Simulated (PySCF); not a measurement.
# One shape, several levels: C2H4 (SMILES C=C)

We compute a comparison of 6 runs (B3LYP/def2-TZVP, M06-L/def2-TZVP, SVWN5/def2-TZVP, r2SCAN/def2-TZVP, revPBE/def2-TZVP, SCS-MP2/def2-TZVP) of C2H4. 

Program for the calculation: PySCF 2.14.0.

4 further runs of the same task are left out: 4 set aside as unsound or not needed.

**1. Starting point**

C2H4 has 6 atoms, charge 0, and is taken as a singlet. SMILES: `C=C`. The C2–H5 distance was set to 1.401 Å, away from the relaxed value.

Bond lengths: C1–C2 1.316 Å, C1–H3 1.078 Å, C1–H4 1.078 Å, C2–H6 1.078 Å. Angles: C1–C2–H6 122.0°, C2–C1–H3 122.0°, C2–C1–H4 122.0°, H3–C1–H4 116.0°. A long bond or contact: C2–H5 1.401 Å.

**2. A single-point energy at B3LYP/def2-TZVP (run 1)**

File job.py:

```python
from pyscf import gto, dft

mol = gto.M(
    atom='''
C       -0.052106      -0.868523       0.080638
C        0.121424       0.404987       0.365018
H        0.065954      -1.640743       0.823258
H       -0.321466      -1.201583      -0.908372
H       -0.029250       1.409080      -0.600620
H        0.389314       0.738117       1.354378
''',
    verbose=3,
    basis='def2-tzvp',
    charge=0,
    max_memory=1860,
)

calc0 = dft.RKS(mol, xc='b3lyp')
calc0.grids.level = 5
calc0.conv_tol = 1e-10
calc0.kernel()
if not calc0.converged:
    calc0 = calc0.newton().run(calc0.mo_coeff, calc0.mo_occ)

e_tot = calc0.e_tot
print('Final energy', e_tot)
```

Command:

```bash
$ OMP_NUM_THREADS=1 python job.py
```

The program printed:

```text
converged SCF energy = -78.5868191981643
Final energy -78.5868191981643
```

Run time: 8.4 s. Hardware: 1 thread of Arm Neoverse V2, shared host; peak memory 0.41 GiB.

**3. A single-point energy at M06-L/def2-TZVP (run 2)**

File input.xyz:

```xyz
6
C2H4
C     -0.052106    -0.868523     0.080638
C      0.121424     0.404987     0.365018
H      0.065954    -1.640743     0.823258
H     -0.321466    -1.201583    -0.908372
H     -0.029250     1.409080    -0.600620
H      0.389314     0.738117     1.354378
```

File input.py:

```python
from pyscf import gto, dft

mol = gto.Mole()
mol.atom = 'input.xyz'
mol.basis = 'def2-tzvp'
mol.verbose = 3
mol.max_memory = 1860
mol.build()

calc0 = dft.RKS(mol)
calc0.xc = 'm06-l'
calc0.grids.level = 5
calc0.conv_tol = 1e-10
calc0.kernel()
if not calc0.converged:
    calc0 = calc0.newton().run(calc0.mo_coeff, calc0.mo_occ)

energy = calc0.e_tot
print('Final energy', energy)
```

Command:

```bash
$ OMP_NUM_THREADS=1 python input.py
```

The program printed:

```text
converged SCF energy = -78.5645305570055
Final energy -78.56453055700553
```

Run time: 19 s. Hardware: 1 thread of Arm Neoverse V2, shared host; peak memory 0.47 GiB.

Runs 3 to 4 aren't shown in full; the table further down has their settings and results.

**4. A single-point energy at revPBE/def2-TZVP (run 5)**

File input.py:

```python
from pyscf import gto, dft

mol = gto.M(
    atom='''
C     -0.098466    -1.641271     0.152384
C      0.229458     0.765315     0.689784
H      0.124635    -3.100555     1.555732
H     -0.607483    -2.270663    -1.716574
H     -0.055274     2.662775    -1.135007
H      0.735697     1.394839     2.559403
''',
    basis='def2-tzvp',
    unit='bohr',
    spin=0,
    max_memory=1860,
    verbose=4,
)

mf = dft.RKS(mol, xc='revpbe')
mf.conv_tol = 1e-10
mf.grids.level = 5
mf.kernel()
if not mf.converged:
    mf = mf.newton().run(mf.mo_coeff, mf.mo_occ)

etot = mf.e_tot
print('E = %.10f Eh' % etot)
```

Command:

```bash
$ OMP_NUM_THREADS=1 python input.py
```

The program printed:

```text
PySCF version 2.14.0

[... 76 lines left out ...]
converged SCF energy = -78.5593035049389
E = -78.5593035049 Eh
```

Wall time 8.7 s (1 thread of Arm Neoverse V2, shared host); peak memory 0.41 GiB.

**5. The energy at SCS-MP2/def2-TZVP (run 6)**

File input.py:

```python
from pyscf import gto, scf, mp

molecule = gto.Mole()
molecule.atom = [
    ('C', (-0.052106, -0.868523, 0.080638)),
    ('C', (0.121424, 0.404987, 0.365018)),
    ('H', (0.065954, -1.640743, 0.823258)),
    ('H', (-0.321466, -1.201583, -0.908372)),
    ('H', (-0.029250, 1.409080, -0.600620)),
    ('H', (0.389314, 0.738117, 1.354378)),
]
molecule.max_memory = 1860
molecule.charge = 0
molecule.spin = 0
molecule.basis = 'def2-tzvp'
molecule.verbose = 3
molecule.build()

calc0 = scf.RHF(molecule)
calc0.conv_tol = 1e-10
calc0.kernel()
if not calc0.converged:
    calc0 = calc0.newton().run(calc0.mo_coeff, calc0.mo_occ)

pt = mp.MP2(calc0, frozen=2).run()
etot = calc0.e_tot + 1.2 * pt.e_corr_os + pt.e_corr_ss / 3
print('E = %.10f Eh' % etot)
```

Command:

```bash
$ OMP_NUM_THREADS=1 python input.py
```

The program printed:

```text
converged SCF energy = -78.0226485893122
E(RMP2) = -78.350036741887  E_corr = -0.327388152574767
E(SCS-RMP2) = -78.3547200360547  E_corr = -0.332071446742482
E = -78.3547200361 Eh
```

It took 1.4 s on 1 thread of Arm Neoverse V2, shared host; peak memory 0.18 GiB.

**6. All runs side by side**

| run | level | integration grid | frozen core orbitals | energy (Eh) | dipole moment (D) of the reference | HOMO energy (eV) | LUMO energy (eV) | wall time |
| --- | --- | --- | --- | --- | --- | --- | --- | --- |
| 1 | B3LYP/def2-TZVP | 5 | – | -78.586819 | 0.26 | -7.78 | -0.12 | 8.4 s |
| 2 | M06-L/def2-TZVP | 5 | – | -78.564531 | 0.24 | -6.96 | -0.57 | 19 s |
| 3 | SVWN5/def2-TZVP | 5 | – | -77.820806 | 0.20 | -7.03 | -1.14 | 6 s |
| 4 | r2SCAN/def2-TZVP | 5 | – | -78.524198 | 0.27 | -7.07 | -0.65 | 18 s |
| 5 | revPBE/def2-TZVP | 5 | – | -78.559304 | 0.27 | -6.79 | -0.84 | 8.7 s |
| 6 | SCS-MP2/def2-TZVP | – | 2 | -78.354720 | 0.29 | -10.50 | 3.92 | 1.4 s |

**7. Outcome**

| quantity | value |
| --- | --- |
| run 6: total energy | -78.35472 Eh |
| run 6: dipole moment (Hartree–Fock density) | 0.29 D |
| run 6: HOMO energy (Hartree–Fock orbitals) | -10.50 eV |
| run 6: LUMO energy (Hartree–Fock orbitals) | 3.92 eV |
| run 6: HOMO–LUMO gap (Hartree–Fock orbitals) | 14.42 eV |
| run 6: correlation energy (2 core orbitals frozen) | -332.1 mEh |

Over runs 1, 2, 3, 4, 5 the dipole moment (its size) runs from 0.20 D (SVWN5/def2-TZVP) to 0.27 D (revPBE/def2-TZVP). Over runs 1, 2, 3, 4, 5 the HOMO–LUMO gap runs from 5.89 eV (SVWN5/def2-TZVP) to 7.65 eV (B3LYP/def2-TZVP). Totals of different functionals can't be ranked against each other. All runs together took 62 s, the longest 19 s.
